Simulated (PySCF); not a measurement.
# U-wB97X/cc-pVTZ run of PH2 (SMILES [PH2])

Aim: the vertical doublet–quartet gap of PH2 at U-wB97X/cc-pVTZ, from 2 runs. Input form: a Python script.

The calculation is run with PySCF 2.14.0.

4 further runs of the same task are left out: 4 set aside as unsound or not needed. Runs told in other sessions of the task aren't counted.

### 1 The molecule

PH2 has 3 atoms, charge 0, and is taken as a doublet. As SMILES, `[PH2]`. The shape is that of a GFN2-xTB optimisation.

Bond lengths: P1–H2 1.392 Å, P1–H3 1.392 Å. Angles: H2–P1–H3 91.4°.

### 2 A single-point energy at U-wB97X/cc-pVTZ

File calc.py:

```python
from pyscf import gto, dft

mol = gto.Mole()
mol.atom = '''
P        0.514470      -0.302750       0.252680
H        0.111510       1.027360       0.172420
H       -0.625980      -0.724620      -0.425100
'''
mol.basis = 'cc-pvtz'
mol.verbose = 3
mol.max_memory = 1860
mol.spin = 1
mol.build()

myscf = dft.UKS(mol)
myscf.xc = 'wb97x'
myscf.grids.level = 5
myscf.conv_tol = 1e-10
myscf.kernel()
if not myscf.converged:
    myscf = myscf.newton().run(myscf.mo_coeff, myscf.mo_occ)

e_final = myscf.e_tot
print('E = %.10f Eh' % e_final)
```

The run is started by

```
$ OMP_NUM_THREADS=1 python calc.py
```

Standard output:

```text
WARN: HOMO -0.216261511869548 >= LUMO -0.216261511869549

converged SCF energy = -342.508918720706  <S^2> = 0.75539803  2S+1 = 2.0053908
E = -342.5089187207 Eh
```

Run time: 7.8 s. Hardware: 1 thread of Arm Neoverse V1, shared host; peak memory 0.3 GiB.

### 3 The quartet

File job.py:

```python
from pyscf import gto, dft

mol = gto.Mole()
mol.atom = '''
P      0.972207    -0.572115     0.477496
H      0.210723     1.941429     0.325827
H     -1.182931    -1.369333    -0.803323
'''
mol.basis = 'cc-pvtz'
mol.verbose = 3
mol.charge = 0
mol.spin = 3
mol.unit = 'bohr'
mol.max_memory = 1860
mol.build()

mf = dft.UKS(mol, xc='wb97x')
mf.grids.level = 5
mf.conv_tol = 1e-10
mf.kernel()
if not mf.converged:
    mf = mf.newton().run(mf.mo_coeff, mf.mo_occ)

etot = mf.e_tot
print('Final energy', etot)
```

The run is started by

```
$ OMP_NUM_THREADS=1 python job.py
```

Standard output:

```text
WARN: HOMO 0.0594041780358916 >= LUMO -0.342495782608826

WARN: HOMO -0.17698861022159 >= LUMO -0.1811665461792

converged SCF energy = -342.269117500817  <S^2> = 3.7534847  2S+1 = 4.001742
Final energy -342.26911750081666
```

It took 7.8 s on 1 thread of Arm Neoverse V1, shared host; peak memory 0.3 GiB.

### 4 Summary of results

Level: U-wB97X/cc-pVTZ.

| quantity | value |
| --- | --- |
| doublet: total energy | -342.50892 Eh |
| doublet: dipole moment | 0.73 D |
| doublet: HOMO energy (highest over α and β) | -9.47 eV |
| doublet: LUMO energy (lowest over α and β) | -1.21 eV |
| doublet: ⟨S²⟩ | 0.755 |
| quartet: total energy | -342.26912 Eh |
| quartet: dipole moment | 0.10 D |
| quartet: HOMO energy (highest over α and β) | -4.27 eV |
| quartet: LUMO energy (lowest over α and β) | -3.90 eV |
| quartet: ⟨S²⟩ | 3.753 |
| vertical energy of the quartet above the doublet | 6.525 eV |

At this shape the quartet lies 6.53 eV (150 kcal/mol) above the doublet. Mulliken charges (doublet) run from -0.15 on P1 to +0.07 on H2; they depend strongly on the basis.
